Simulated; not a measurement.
Program: an electronic-structure code.

input.yaml

```yaml
crystal:
  periodic: [false, false, false]
  atoms:
    - { symbol: C, position_ang: [-0.400549, 0.829297, -0.442906] }
    - { symbol: C, position_ang: [-0.105026, -0.326697, 0.52384] }
    - { symbol: C, position_ang: [1.000183, -1.178284, 0.076729] }
    - { symbol: "N", position_ang: [1.8778, -1.83622, -0.296144] }
    - { symbol: H, position_ang: [-0.679852, 0.451712, -1.437755] }
    - { symbol: H, position_ang: [-1.233029, 1.436885, -0.057927] }
    - { symbol: H, position_ang: [0.477409, 1.481825, -0.560372] }
    - { symbol: H, position_ang: [-0.996038, -0.964023, 0.651807] }
    - { symbol: H, position_ang: [0.147402, 0.059204, 1.525728] }
basis:
  gaussian: { orbitals: def2-SVP }
hamiltonian:
  xc: b3lyp
  dispersion: d4
neb:
  order_check: false
  images: 4
  f_tol: 0.05
  max_iterations: 8
  initial_path: idpp
  climbing: false
  final_atoms:
    - { symbol: C, position: [-0.39595553, 0.834848, -0.4367296] }
    - { symbol: C, position: [-0.20386431, -0.44403885, 0.39134013] }
    - { symbol: C, position: [1.14161601, -1.01060942, 0.26558678] }
    - { symbol: "N", position: [2.21172512, -1.43940943, 0.15149221] }
    - { symbol: H, position: [-1.41712143, 1.22082863, -0.29981767] }
    - { symbol: H, position: [0.31320297, 1.61695047, -0.12720136] }
    - { symbol: H, position: [-0.24143079, 0.63951258, -1.50835838] }
    - { symbol: H, position: [-0.92879219, -1.21737863, 0.08637291] }
    - { symbol: H, position: [-0.39107985, -0.24700436, 1.46031497] }
```

Command:

```bash
$ dft run input.yaml --threads 1 --pin off --max-ram 2048MiB --backend cpu --events-out ev --progress --plain --runs-dir out
```

Q: What does the program answer?

A: The input was rejected before any iteration.

```
Error: 9 input errors — fix all and re-run
  1. invalid value for `neb.final_atoms`: atom 0 takes position alone, and under basis.gaussian position_ang alone
  2. invalid value for `neb.final_atoms`: atom 1 takes position alone, and under basis.gaussian position_ang alone
  3. invalid value for `neb.final_atoms`: atom 2 takes position alone, and under basis.gaussian position_ang alone
  4. invalid value for `neb.final_atoms`: atom 3 takes position alone, and under basis.gaussian position_ang alone
  5. invalid value for `neb.final_atoms`: atom 4 takes position alone, and under basis.gaussian position_ang alone
  6. invalid value for `neb.final_atoms`: atom 5 takes position alone, and under basis.gaussian position_ang alone
  7. invalid value for `neb.final_atoms`: atom 6 takes position alone, and under basis.gaussian position_ang alone
  8. invalid value for `neb.final_atoms`: atom 7 takes position alone, and under basis.gaussian position_ang alone
  9. invalid value for `neb.final_atoms`: atom 8 takes position alone, and under basis.gaussian position_ang alone
```

Run time: the B3LYP-D4/def2-SVP path search behind this (9 atoms in its input) lasted 0.02 s of wall time on one thread of Arm Neoverse V2. The host was shared, and the program was a development build.
